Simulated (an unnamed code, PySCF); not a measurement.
System: CH₃O₂ (charge 0, doublet). It need not be the lowest isomer of its formula. SMILES: O[CH]O
Structure (B3LYP-D3(BJ)/def2-TZVP (unnamed code) minimum search):
```xyz
6

O     -1.1819     0.1242     0.0417
C      0.0045    -0.4823    -0.2166
O      1.0786     0.3031     0.1537
H     -1.0918     1.0659    -0.1570
H      0.0095    -1.5194     0.1190
H      1.8821    -0.0708    -0.2250
```
Charge 0, spin multiplicity 2.


Wanted: enthalpy of formation at 298 K (from the atomisation energy, B3LYP-D3(BJ)/def2-TZVP harmonic zero-point and thermal terms from PySCF, and the atoms' enthalpies of formation in the G2/97 table; no spin-orbit terms, and no core term in the frozen-core levels), in kcal/mol. Valence correlation only, unless marked. UHF or UKS for open shells. Spin-orbit coupling is left out. Non-relativistic unless marked X2C. FCI takes restricted orbitals. The coupled-cluster limit lacks core correlation, which all-electron functionals hold. CBS(X,Y): correlation extrapolated as X^-3; Hartree-Fock from the larger set. The bracket is a focal-point correction in the basis named.

```tsv
level	program	enthalpy of formation at 298 K (kcal/mol)
HF/STO-3G	unnamed code	120.0
```

**Question.** Estimate the value at RI-MP2/CBS(cc-pVTZ,cc-pVQZ)+[CCSD(T)-MP2]/cc-pVTZ as computed with the unnamed code.

**Answer.** -49.6 kcal/mol
